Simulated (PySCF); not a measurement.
PySCF input:

```python
from pyscf import gto, scf, dft

mol = gto.M(
    atom='''
    C    -0.00000000   -0.00000000   -0.62165074
    C     0.00000000    0.00000000    0.62165074
    H     0.00000000    0.00000000    1.70119702
    H    -0.00000000   -0.00000000   -1.70119702
    ''',
    basis='def2-tzvpd',
    charge=1,
    spin=1,
    symmetry='D2h',
    verbose=4,
)

mf = dft.UKS(mol, xc='tpss').density_fit(auxbasis='def2-universal-jkfit')
mf.grids.level = 3
mf.conv_tol = 1e-9
mf.max_cycle = 100
mf.max_memory = 1500
mf.kernel()
if not mf.converged:
    mf = mf.newton()
    mf.kernel(mf.make_rdm1())
mf.analyze()
```

Task: Predict the final energy.

Result: -76.96511 Eh (TPSS/def2-TZVPD).
